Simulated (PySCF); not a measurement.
Molecule: 1-Fluoropropane (SMILES CCCF).

Geometry:
| atom | x (Å) | y (Å) | z (Å) |
| --- | --- | --- | --- |
| C1 | -1.268 | -0.220 | -0.045 |
| C2 | -0.006 | 0.618 | 0.076 |
| C3 | 1.259 | -0.209 | 0.048 |
| F4 | 1.344 | -0.916 | -1.129 |
| H5 | -1.362 | -0.927 | 0.795 |
| H6 | -2.170 | 0.410 | -0.055 |
| H7 | -1.252 | -0.807 | -0.974 |
| H8 | 0.041 | 1.353 | -0.745 |
| H9 | -0.010 | 1.200 | 1.013 |
| H10 | 1.273 | -0.934 | 0.882 |
| H11 | 2.154 | 0.431 | 0.133 |

Geometry PBE0-D3(BJ)/def2-SVP throughout; GIAO in PySCF, gas phase, one conformer, non-relativistic; equivalent atoms averaged; basis pcSseg-2.

Q: How do the shifts δ (against TMS, CFCl3 at the same level) depend on the functional? (ppm; last column core-seconds on shared hosts with different chips, so compare them loosely; the GGAs took longer than the global hybrids here, which isn't the general rule, and the cause wasn't traced)

A: 
```csv
functional,kind,C3,C2,C1,F4,H10/H11,H8/H9,H5/H6/H7,core-s
HF,Hartree–Fock,79.1,26.3,12.8,-203.0,4.05,1.43,1.12,17
LDA,LDA,93.7,29.6,10.2,-275.3,4.61,1.67,1.01,36
PBE,GGA,91.4,30.4,12.1,-264.2,4.51,1.64,1.04,47
BLYP,GGA,92.3,31.8,12.8,-261.0,4.53,1.66,1.09,48
BP86,GGA,90.9,30.1,12.2,-264.7,4.50,1.62,1.04,48
OPBE,GGA,88.1,29.1,12.6,-254.4,4.44,1.61,1.01,48
KT2,GGA,88.5,29.9,11.9,-269.3,4.47,1.65,1.04,48
KT3,GGA,87.7,30.4,13.0,-257.0,4.44,1.64,1.06,48
B97-D,GGA,89.7,30.6,13.1,-254.7,4.49,1.64,1.08,48
B3LYP,global hybrid,89.4,30.2,12.6,-246.7,4.39,1.59,1.09,22
PBE0,global hybrid,87.9,28.7,12.0,-245.5,4.34,1.56,1.04,36
mPW1PW91,global hybrid,87.8,28.7,12.2,-244.3,4.32,1.55,1.04,37
WP04,global hybrid,89.8,30.1,14.0,-236.3,4.22,1.53,1.07,26
B97-2,global hybrid,87.2,28.9,12.7,-242.2,4.33,1.56,1.06,26
BHandHLYP,global hybrid,85.6,28.5,12.5,-228.5,4.24,1.53,1.10,30
CAM-B3LYP,range-separated hybrid,89.2,29.3,11.9,-238.2,4.38,1.58,1.10,59
wB97X-D,range-separated hybrid,87.6,28.4,12.2,-238.0,4.29,1.53,1.06,52
LC-wPBE,range-separated hybrid,88.3,27.1,11.5,-228.0,4.32,1.51,1.05,59
```

Q: Which nucleus moves most, in ppm?

A: F4 (fluorine on an sp3 carbon): from -275.3 ppm with LDA to -203.0 ppm with HF. The smallest spread is 0.11 ppm, at H5/H6/H7. Proton shifts span only some 12 ppm, so a few tenths of a ppm matter as much there as several ppm in carbon.

Hardware for the timed runs behind this: one thread of Intel Xeon Platinum 8488C (where recorded). Some machines were shared with other jobs.
